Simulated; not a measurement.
`CCC(=O)OC` + H₂ → `COC(C)=O` + CH₄ at 700 K and 1 bar (hydrogenolysis of a C–C bond).

Computed with an electronic-structure code on PBE0-D4/def2-TZVP structures; ΔE is electronic, products minus reactants. CBS: MP2 limit from def2 TZ/QZ plus the TZ coupled-cluster correction, frozen cores. This one scheme is used for every species. One conformer a species, not always the lowest.

```json
{"species": "`CCC(=O)OC`", "CCSD(T)/CBS energy (Eh)": "-307.38118", "H − E (kJ/mol)": "397.1", "S (J/(mol·K))": "482.8"}
{"species": "H₂", "CCSD(T)/CBS energy (Eh)": "-1.17544", "H − E (kJ/mol)": "46.8", "S (J/(mol·K))": "155.3"}
{"species": "`COC(C)=O`", "CCSD(T)/CBS energy (Eh)": "-268.11980", "H − E (kJ/mol)": "305.5", "S (J/(mol·K))": "430.8"}
{"species": "CH₄", "CCSD(T)/CBS energy (Eh)": "-40.46206", "H − E (kJ/mol)": "145.9", "S (J/(mol·K))": "224.0"}
```

H − E and S are ideal-gas, rigid-rotor, harmonic terms from PBE0-D4/def2-TZVP, for one conformer and one mirror image of each species. For small species the MP2-based limit differs from directly extrapolated CCSD(T) by up to some mEh (0.8 for H₂); such offsets cancel only in part. 1 Eh = 2625.50 kJ/mol, R = 8.31446 J/(mol·K).

**Question.** By hand: ΔE, ΔH, ΔS and ΔG.

**Answer.** ΔE = (-268.11980) + (-40.46206) − (-307.38118) − (-1.17544) = -0.02524 Eh = -66.3 kJ/mol. Δ(H − E) = 305.5 + 145.9 − 397.1 − 46.8 = 7.5, so ΔH = -58.8 kJ/mol. ΔS = 430.8 + 224.0 − 482.8 − 155.3 = 16.7 J/(mol·K). ΔG = -58.8 − 700 × (16.7)/1000 = -70.5 kJ/mol.

**Question.** By hand: the equilibrium constant, and the temperature at which ΔG would vanish if ΔH and ΔS stayed fixed.

**Answer.** log₁₀ K = −ΔG/(RT ln 10) = 5.3. ΔH and −TΔS have one sign here, so there is no such temperature.

ΔH outweighs TΔS. A doubt of 5 kJ/mol in ΔE shifts log₁₀ K by 0.4 here. Other conformers and mirror images would add mixing entropy, several J/(mol·K) or more a flexible species. Modes under 60 cm⁻¹, often nearly free rotors, make the harmonic entropy too high. These are equilibria of isolated gas molecules and say nothing of rates. Largest T1 diagnostic: 0.014 (customary marks: 0.02 for closed shells, 0.045 for open ones).

Wall-clock times of runs on species here (2 to 14 atoms): PBE0-D4/def2-TZVP relaxation (4 runs), 0.15 to 57 s each on 2 to 4 threads, plus one NVIDIA H100 GPU for one of the runs; PBE0-D4/def2-TZVP vibrational analysis (4 runs), 0.15 s to 2.2 min each on 2 to 4 threads, plus one NVIDIA H100 GPU for one of the runs. The processor was Arm Neoverse V1 (where recorded). Some hosts and some GPUs were shared with other jobs. The program was a development build.
